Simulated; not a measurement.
**triplet H2S at 6 levels**

Wanted: a comparison of 6 runs (U-r2SCAN/3-21G, UBLYP/3-21G, UCAM-B3LYP/6-31G*, UPBE/6-31G*, RPA@PBE/6-31G*, UMP2/6-31G*) of triplet H2S. 

The results are computed with an electronic-structure code.

56 further runs of the same task are left out: 2 that didn't finish, 54 set aside as unsound or not needed.

## 1. The structure to begin with

H2S has 3 atoms, charge 0, and is taken as a triplet. As SMILES of the parent species, `S`. Geometry: relaxed at PBE0-D4/def2-TZVP. That shape belongs to the parent species and isn't relaxed for this state.

Bond lengths: S1–H2 1.341 Å, S1–H3 1.341 Å. Angles: H2–S1–H3 92.3°.

## 2. The energy at U-r2SCAN/3-21G (run 1)

Input file input.yaml:

```yaml
crystal:
  periodic: [false, false, false]
  atoms:
    - {symbol: S, position_ang: [0.495500, -0.280600, 0.243900]}
    - {symbol: H, position_ang: [0.097900, 0.997700, 0.162400]}
    - {symbol: H, position_ang: [-0.593400, -0.717100, -0.406300]}
basis:
  gaussian:
    orbitals: 3-21G.json
magnetization:
  spin_polarized: true
  initial_magnetization: 2
hamiltonian:
  xc: {name: r2SCAN}
accuracy: high
```

The basis set 3-21G is read from a file made from the Basis Set Exchange's data (not shown).

Launch:

```bash
$ dft run input.yaml --threads 1 --pin off --max-ram 2610MiB --events-out events.jsonl --progress --plain --runs-dir runs
```

Standard output:

```text
Warning: RAYON_NUM_THREADS=1 ignored (pool sized by the plan → 1); use --threads N
Functional definition: r2SCAN
  name "r2SCAN"
  parameter k0 = 0.174
  parameter k1 = 0.065
  parameter a1 = 4.9479
  exchange = r2scan_x(k0 = k0, k1 = k1, a1 = a1)
  correlation = r2scan_c
315 factors; integrals over basis functions are off by at most 4.1e-9 eV
mean field evaluation 1: about -10805.8063 eV, gradient 2.8e0 eV
mean field evaluation 2: about -10805.8841 eV, gradient 6.3e-1 eV
mean field evaluation 4: about -10805.8869 eV, gradient 1.1e-1 eV
mean field evaluation 8: about -10805.8775 eV, gradient 2.4e-3 eV
mean field evaluation 16: about -10805.8775 eV, gradient 2.0e-6 eV
mean field evaluation 32: about -10805.8775 eV, gradient 1.1e-8 eV
mean field -10805.87750577 eV, -397.1086738504 hartree, gradient 7.0e-8 eV, S^2 2.003028; 3 other end points of the search recorded, 0 dependent functions left out
reference -10805.87750650 eV, -397.1086738769 hartree; 10, 8 occupied and 7, 9 virtual orbitals, 315 factors
Total energy: -10805.87750650 eV, -397.1086738769 hartree
```

Wall time 6 s (1 thread of Arm Neoverse V1, shared host); peak memory 0.15 GiB.

## 3. A single-point energy at UBLYP/3-21G (run 2)

Input file in.yaml:

```yaml
crystal:
  periodic: [false, false, false]
  atoms:
    - {symbol: S, position_ang: [0.495500, -0.280600, 0.243900]}
    - {symbol: H, position_ang: [0.097900, 0.997700, 0.162400]}
    - {symbol: H, position_ang: [-0.593400, -0.717100, -0.406300]}
basis:
  gaussian: {orbitals: 3-21G.json}
accuracy: high
hamiltonian: {xc: {name: BLYP}}
magnetization: {spin_polarized: true, initial_magnetization: 2}
```

The basis set 3-21G is read from a file made from the Basis Set Exchange's data (not shown).

Launch:

```bash
$ dft run in.yaml --threads 1 --pin off --max-ram 2610MiB --events-out events.jsonl --progress --plain --runs-dir runs
```

Standard output:

```text
Warning: RAYON_NUM_THREADS=1 ignored (pool sized by the plan → 1); use --threads N
Functional definition: BLYP
  name "BLYP"
  parameter beta = 0.0042
  parameter a = 0.04918
  parameter b = 0.132
  parameter c = 0.2533
  parameter d = 0.349
  exchange = b88_x(beta = beta)
  correlation = lyp_c(a = a, b = b, c = c, d = d)
315 factors; integrals over basis functions are off by at most 4.1e-9 eV
mean field evaluation 1: about -10806.9319 eV, gradient 4.1e0 eV
mean field evaluation 2: about -10807.0446 eV, gradient 1.8e0 eV
mean field evaluation 4: about -10807.0629 eV, gradient 3.0e-1 eV
mean field evaluation 8: about -10807.0549 eV, gradient 1.4e-3 eV
mean field evaluation 16: about -10807.0549 eV, gradient 9.0e-7 eV
mean field -10807.05490619 eV, -397.1519425176 hartree, gradient 9.9e-8 eV, S^2 2.001336; 2 other end points of the search recorded, 0 dependent functions left out
reference -10807.05493941 eV, -397.1519437384 hartree; 10, 8 occupied and 7, 9 virtual orbitals, 315 factors
Total energy: -10807.05493941 eV, -397.1519437384 hartree
```

Run time: 1.4 s. Hardware: 1 thread of Arm Neoverse V1, shared host; peak memory 0.094 GiB.

Run 3 isn't shown in full; the table further down has it.

## 4. A single-point energy at UPBE/6-31G(d) (spherical functions) (run 4)

Input file molecule.yaml:

```yaml
crystal:
  periodic: [false, false, false]
  atoms:
    - {symbol: S, position_ang: [0.495500, -0.280600, 0.243900]}
    - {symbol: H, position_ang: [0.097900, 0.997700, 0.162400]}
    - {symbol: H, position_ang: [-0.593400, -0.717100, -0.406300]}
basis:
  gaussian: {orbitals: 6-31G_st_-spherical.json}
magnetization: {spin_polarized: true, initial_magnetization: 2}
hamiltonian: {xc: pbe}
accuracy: high
```

The basis set 6-31G* is read from a file made from the Basis Set Exchange's data (not shown).

Launch:

```bash
$ dft run molecule.yaml --threads 1 --pin off --max-ram 2610MiB --events-out events.jsonl --progress --plain --runs-dir runs
```

Standard output:

```text
Warning: RAYON_NUM_THREADS=1 ignored (pool sized by the plan → 1); use --threads N
Functional definition: PBE
  name "PBE"
  parameter kappa = 0.804
  parameter beta = 0.06672455060314922
  exchange = pbe_x(kappa = kappa, mu = beta*pi^2/3)
  correlation = pbe_c(beta = beta)
383 factors; integrals over basis functions are off by at most 6.3e-9 eV
mean field evaluation 1: about -10856.4058 eV, gradient 5.4e0 eV
mean field evaluation 2: about -10856.5764 eV, gradient 3.1e0 eV
mean field evaluation 4: about -10856.6432 eV, gradient 1.0e-1 eV
mean field evaluation 8: about -10856.6283 eV, gradient 1.4e-2 eV
mean field evaluation 16: about -10856.6283 eV, gradient 3.3e-7 eV
mean field evaluation 32: about -10856.6283 eV, gradient 1.0e-8 eV
mean field -10856.62827093 eV, -398.9737300698 hartree, gradient 4.4e-8 eV, S^2 2.002343; 1 other end points of the search recorded, 0 dependent functions left out
reference -10856.62827288 eV, -398.9737301412 hartree; 10, 8 occupied and 12, 14 virtual orbitals, 383 factors
Total energy: -10856.62827288 eV, -398.9737301412 hartree
```

It took 2 s on 1 thread of Arm Neoverse V1, shared host; peak memory 0.096 GiB.

Run 5 isn't shown in full; the table further down has it.

## 5. A single-point energy at UMP2/6-31G(d) (spherical functions) (run 6)

Input file in.yaml:

```yaml
crystal:
  periodic: [false, false, false]
  atoms:
    - {symbol: S, position_ang: [0.495500, -0.280600, 0.243900]}
    - {symbol: H, position_ang: [0.097900, 0.997700, 0.162400]}
    - {symbol: H, position_ang: [-0.593400, -0.717100, -0.406300]}
basis:
  gaussian:
    orbitals: 6-31G_st_-spherical.json
correlation:
  method: mp2
  frozen_orbitals: {H: 0, S: 5}
accuracy: high
magnetization:
  spin_polarized: true
  initial_magnetization: 2
```

The basis set 6-31G* is read from a file made from the Basis Set Exchange's data (not shown).

Launch:

```bash
$ dft run in.yaml --threads 1 --pin off --max-ram 2610MiB --events-out events.jsonl --progress --plain --runs-dir runs
```

Standard output:

```text
Warning: RAYON_NUM_THREADS=1 ignored (pool sized by the plan → 1); use --threads N
Functional definition: HF
  name "HF"
  exchange = exact_x
  correlation = 0
383 factors; integrals over basis functions are off by at most 6.3e-9 eV
mean field evaluation 1: about -10842.2097 eV, gradient 7.5e0 eV
mean field evaluation 2: about -10842.2177 eV, gradient 7.5e0 eV
mean field evaluation 4: about -10842.7401 eV, gradient 8.5e-1 eV
mean field evaluation 8: about -10842.7518 eV, gradient 4.1e-2 eV
mean field evaluation 16: about -10842.6049 eV, gradient 1.3e0 eV
mean field -10842.75180571 eV, -398.4637793787 hartree, gradient 2.8e-8 eV, S^2 2.016821; 2 other end points of the search recorded, 0 dependent functions left out
5 core orbitals not correlated: weight in the atoms' cores, before any rotation towards them, 1.000 or more for the frozen orbitals, at most 0.000 for the correlated occupied ones
reference -10842.75180571 eV, -398.4637793787 hartree; 5, 3 occupied and 12, 14 virtual orbitals, 383 factors
second order -2.75020468 eV of doubles, -0.00000000 eV of singles
Total energy: -10845.50201039 eV, -398.5648475366 hartree
```

Wall time 0.22 s (1 thread of Arm Neoverse V1, shared host).

## 6. Overview of the runs

| run | level | frozen core orbitals | energy (Eh) | ⟨S²⟩ | wall time |
| --- | --- | --- | --- | --- | --- |
| 1 | U-r2SCAN/3-21G | – | -397.108674 | 2.003 | 6 s |
| 2 | UBLYP/3-21G | – | -397.151944 | 2.001 | 1.4 s |
| 3 | UCAM-B3LYP/6-31G* (spherical functions) | – | -399.155484 | 2.005 | 2 s |
| 4 | UPBE/6-31G* (spherical functions) | – | -398.973730 | 2.002 | 2 s |
| 5 | RPA@PBE/6-31G* (spherical functions) | 5 | -398.662180 | 2.002 | 2.4 s |
| 6 | UMP2/6-31G* (spherical functions) | 5 | -398.564848 | 2.017 | 0.22 s |

## 7. Results

| quantity | value |
| --- | --- |
| run 6: total energy | -398.56485 Eh |
| run 6: correlation energy (5 core orbitals frozen) | -101.1 mEh |
| run 6: ⟨S²⟩ of the reference determinant | 2.017 |

**Reading.** Totals of different functionals can't be ranked against each other. All runs together took 14 s, the longest 6 s.
